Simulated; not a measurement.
Input file:

```yaml
crystal:
  periodic: [false, false, false]
  atoms:
    - {symbol: C, position_ang: [0.000000, 0.000000, -1.356800]}
    - {symbol: N, position_ang: [0.000000, 0.000000, -0.175700]}
    - {symbol: Si, position_ang: [0.000000, 0.000000, 1.532500]}
basis:
  gaussian: {orbitals: cc-pVDZ}
total_charge: 1
magnetization: {spin_polarized: false, initial_magnetization: 4}
correlation: {method: ccsd, electrons: outside_noble_gas}
accuracy: high
scf: {omitted_lower_state_checks: [cluster_reference]}
output: {forces: true}
```

```sh
$ dft run in.yaml --threads 1 --pin off --events-out ev --progress --plain --max-ram 2393MiB
```

Roughly how long does this take on 1 thread of Arm Neoverse V2, shared host, and how much host memory?

6.5 s wall and 0.21 GiB.

```
these checks for a lower state are left out or cut short: cluster_reference
917 factors; integrals over basis functions are off by at most 3.1e-9 eV
mean field evaluation 1: about -10349.5489 eV, gradient 4.8e1 eV
mean field evaluation 2: about -10349.5604 eV, gradient 4.8e1 eV
mean field evaluation 4: about -10357.6292 eV, gradient 1.5e1 eV
mean field evaluation 8: about -10360.1063 eV, gradient 1.1e0 eV
mean field evaluation 16: about -10360.1314 eV, gradient 2.2e-8 eV
mean field evaluation 32: about -10350.3647 eV, gradient 3.6e1 eV
mean field evaluation 64: about -10357.8017 eV, gradient 5.6e0 eV
mean field evaluation 96: about -10360.1289 eV, gradient 3.6e-1 eV
mean field -10360.13136761 eV, -380.7278054102 hartree, gradient 2.3e-8 eV, S^2 6.000000; 5 other end points of the search recorded, 0 dependent functions left out
7 core orbitals not correlated: weight in the atoms' cores, before any rotation towards them, 1.000 or more for the frozen orbitals, at most 0.000 for the correlated occupied ones
reference -10360.13136761 eV, -380.7278054102 hartree; 8, 4 occupied and 31, 35 virtual orbitals, 917 factors
second order -7.76512372 eV of doubles, -0.14482227 eV of singles
cycle   1  -7.79717791 eV  change    1.2e-1 eV  update   1.1e-1
cycle   2  -8.18722518 eV  change   -3.9e-1 eV  update   4.4e-2
...
cycle  18  -8.37330692 eV  change   -2.9e-9 eV  update   1.2e-7
cycle  19  -8.37330691 eV  change    8.0e-9 eV  update   6.2e-8
cycle  20  -8.37330687 eV  change    3.6e-8 eV  update   3.6e-8
cycle  21  -8.37330587 eV  change    1.0e-6 eV  update   1.5e-7
cycle  22  -8.37330595 eV  change   -8.0e-8 eV  update   5.8e-8
cycle  23  -8.37330587 eV  change    8.3e-8 eV  update   2.2e-8
cycle  24  -8.37330585 eV  change    1.3e-8 eV  update   9.2e-9
cycle  25  -8.37330585 eV  change    7.4e-9 eV  update   4.3e-9
cycle  26  -8.37330585 eV  change   -1.2e-9 eV  update   1.5e-9
cycle  27  -8.37330585 eV  change   -1.1e-9 eV  update  7.9e-10
the calculation of the forces begins
Total energy: -10368.50467345 eV, -381.0355187246 hartree
Atom 0 at     0.000000     0.000000    -1.356800 Å, force    -0.000000    -0.000000    -0.169577 eV/Å
Atom 1 at     0.000000     0.000000    -0.175700 Å, force     0.000000     0.000000    -0.534083 eV/Å
Atom 2 at     0.000000     0.000000     1.532500 Å, force     0.000000    -0.000000     0.703660 eV/Å
Dipole moment:    -0.000000     0.000000    -0.082803 e Å
Checks for a lower state left out: cluster_reference
```

Forces (eV/Å):
```
C    0.000  0.000 -0.170
N    0.000  0.000 -0.534
Si   0.000  0.000  0.704
```

The T1 diagnostic is 0.047.
